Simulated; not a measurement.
Born–Oppenheimer molecular dynamics of C₂H₃B (6 atoms, charge 0, multiplicity 1). It goes on from the last frame of an earlier run, with new velocities.

These are results of RKS PBE-D4/def2-SVP, not measurements.

| Quantity | Value |
| --- | --- |
| ensemble | NVE (velocity Verlet) |
| time step | 0.5 fs |
| steps asked | 250 |
| starting velocities drawn for | 500 K |
| masses | H 10 u |
| seed | 179932 |

Frames 10 fs apart, positions in Å, forces in eV/Å.

Velocities at 5.0 fs (Å/ps):

```
B 0.55 0.78 7.17
C 3.39 2.07 -5.71
C -0.53 -8.43 1.24
H 1.48 2.16 4.26
H 5.38 -3.31 2.65
H -10.90 7.95 -9.29
```

```xyz
6
Properties=species:S:1:pos:R:3:forces:R:3 time_fs=5.0 energy_less_start_eV=-0.022 T=543
B -0.885 0.162 -0.126 1.50 -0.79 0.64
C 0.224 -0.478 -0.890 1.91 1.35 1.65
C 0.467 -0.217 0.494 -1.29 -0.11 -2.69
H -1.933 0.694 -0.029 -0.59 0.19 0.00
H 0.989 -0.560 -1.730 -1.10 -0.53 0.55
H 1.362 -0.197 1.156 -0.44 -0.12 -0.15
6
Properties=species:S:1:pos:R:3:forces:R:3 time_fs=15.0 energy_less_start_eV=0.019 T=464
B -0.842 0.141 -0.055 -2.40 0.57 -1.53
C 0.297 -0.414 -0.884 -0.89 -0.06 -2.11
C 0.422 -0.293 0.418 2.49 0.70 3.34
H -1.931 0.718 0.014 0.59 -0.45 0.00
H 1.006 -0.613 -1.694 -0.12 -0.12 -0.37
H 1.265 -0.130 1.085 0.34 -0.64 0.67
6
Properties=species:S:1:pos:R:3:forces:R:3 time_fs=25.0 energy_less_start_eV=0.056 T=392
B -0.888 0.127 -0.088 1.97 -0.55 -0.59
C 0.311 -0.336 -0.929 -0.97 -0.72 1.81
C 0.449 -0.312 0.445 -2.21 1.44 -2.37
H -1.906 0.712 0.057 -0.59 0.00 -0.04
H 1.010 -0.679 -1.696 0.00 0.33 -0.60
H 1.235 -0.115 1.101 1.81 -0.50 1.80
6
Properties=species:S:1:pos:R:3:forces:R:3 time_fs=35.0 energy_less_start_eV=-0.026 T=550
B -0.875 0.108 -0.168 -1.43 1.16 0.83
C 0.283 -0.328 -0.934 1.87 -1.56 -0.70
C 0.423 -0.224 0.425 2.32 0.68 1.34
H -1.908 0.691 0.091 -0.07 -0.42 -0.43
H 0.997 -0.708 -1.737 -0.94 0.69 0.46
H 1.300 -0.159 1.223 -1.75 -0.55 -1.49
6
Properties=species:S:1:pos:R:3:forces:R:3 time_fs=45.0 energy_less_start_eV=-0.171 T=831
B -0.882 0.150 -0.194 2.13 -0.09 0.68
C 0.338 -0.402 -0.909 -0.96 1.33 1.85
C 0.500 -0.087 0.433 -1.04 -0.97 -1.16
H -1.935 0.641 0.092 -0.35 -0.16 -0.39
H 0.926 -0.691 -1.767 0.36 -0.49 -0.56
H 1.248 -0.248 1.244 -0.14 0.37 -0.42
6
Properties=species:S:1:pos:R:3:forces:R:3 time_fs=55.0 energy_less_start_eV=-0.003 T=506
B -0.791 0.211 -0.154 -1.73 0.55 0.34
C 0.358 -0.415 -0.844 0.08 0.79 -2.81
C 0.541 -0.008 0.419 -0.40 -1.11 0.82
H -1.972 0.570 0.051 0.97 -0.26 -0.39
H 0.865 -0.705 -1.810 -0.21 -0.39 1.01
H 1.174 -0.308 1.222 1.29 0.41 1.03
6
Properties=species:S:1:pos:R:3:forces:R:3 time_fs=65.0 energy_less_start_eV=-0.163 T=816
B -0.782 0.297 -0.098 0.50 -0.80 -1.11
C 0.356 -0.337 -0.898 -1.04 1.41 1.32
C 0.543 -0.024 0.431 0.54 -1.28 0.09
H -1.946 0.482 -0.023 -0.50 0.45 0.09
H 0.802 -0.764 -1.798 0.33 -0.29 -0.04
H 1.202 -0.327 1.274 0.17 0.51 -0.35
6
Properties=species:S:1:pos:R:3:forces:R:3 time_fs=75.0 energy_less_start_eV=0.011 T=479
B -0.768 0.331 -0.105 -0.19 -0.41 0.79
C 0.313 -0.190 -0.912 2.19 -2.39 -0.41
C 0.566 -0.121 0.454 -1.03 1.04 -0.87
H -1.948 0.431 -0.090 -0.46 0.58 0.27
H 0.756 -0.830 -1.769 -0.38 1.34 0.88
H 1.259 -0.309 1.308 -0.14 -0.18 -0.66
6
Properties=species:S:1:pos:R:3:forces:R:3 time_fs=85.0 energy_less_start_eV=0.073 T=358
B -0.760 0.320 -0.082 -0.93 -0.46 -0.65
C 0.376 -0.178 -0.916 -1.22 -0.34 2.04
C 0.542 -0.152 0.440 0.98 1.15 0.97
H -1.986 0.435 -0.133 0.67 0.41 0.34
H 0.700 -0.806 -1.694 1.18 -0.45 -1.82
H 1.298 -0.300 1.275 -0.67 -0.31 -0.88
6
Properties=species:S:1:pos:R:3:forces:R:3 time_fs=95.0 energy_less_start_eV=-0.121 T=734
B -0.807 0.267 -0.093 1.16 -0.38 0.07
C 0.378 -0.233 -0.844 -0.90 -0.71 -0.47
C 0.552 -0.087 0.492 -2.09 0.80 -1.62
H -1.980 0.478 -0.144 -0.20 0.28 0.30
H 0.730 -0.785 -1.733 0.55 0.40 0.08
H 1.298 -0.321 1.187 1.48 -0.39 1.64
6
Properties=species:S:1:pos:R:3:forces:R:3 time_fs=105.0 energy_less_start_eV=-0.024 T=547
B -0.820 0.198 -0.108 -1.85 0.89 -0.02
C 0.319 -0.338 -0.828 0.89 0.12 -0.76
C 0.491 0.009 0.508 2.50 -2.46 0.00
H -1.976 0.547 -0.126 0.08 -0.03 0.22
H 0.811 -0.731 -1.771 -0.22 0.19 1.15
H 1.370 -0.358 1.185 -1.40 1.28 -0.60
6
Properties=species:S:1:pos:R:3:forces:R:3 time_fs=115.0 energy_less_start_eV=-0.134 T=758
B -0.889 0.175 -0.119 2.50 -0.39 0.26
C 0.296 -0.420 -0.835 -0.46 1.48 0.53
C 0.529 -0.048 0.470 -1.31 -1.31 -0.71
H -1.984 0.620 -0.086 -0.53 0.08 0.12
H 0.883 -0.668 -1.724 0.06 -0.58 -0.13
H 1.363 -0.302 1.164 -0.27 0.72 -0.07
```

Of the whole run (125 fs, mean temperature of the second half 613 K): The conserved energy stayed within 0.084 meV per atom of its start (net change 0.0053 meV per atom), so the integration is sound. A run of 0.12 ps of so small a system gives no equilibrium averages.

The run took 2.7 min on 1 CPU thread of a shared host.
